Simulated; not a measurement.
**How the cohesive energy of skutterudite CoSb3 moves with the method**

No measured value is used here.

```
level (code)     value (eV/atom)  cell (Å³/atom)
---------------  ---------------  --------------
LDA                4.65           22.14
PBE          (withheld)           23.68
r²SCAN             3.23           23.21
PBE0               2.87           22.79
```

### Question
What belongs in the gaps?

### Answer

- PBE, value (eV/atom): 3.45

Density-functional levels without +SOC have no spin–orbit coupling, which shifts binding energies of heavy elements. PBE0: the free atom's electronic state is in doubt. Each level is taken at its own relaxed cell. Cutoffs and k meshes differ between the levels. The program's density-functional and Hartree–Fock values are scalar-relativistic unless marked +SOC, with PAW data made under PBE.
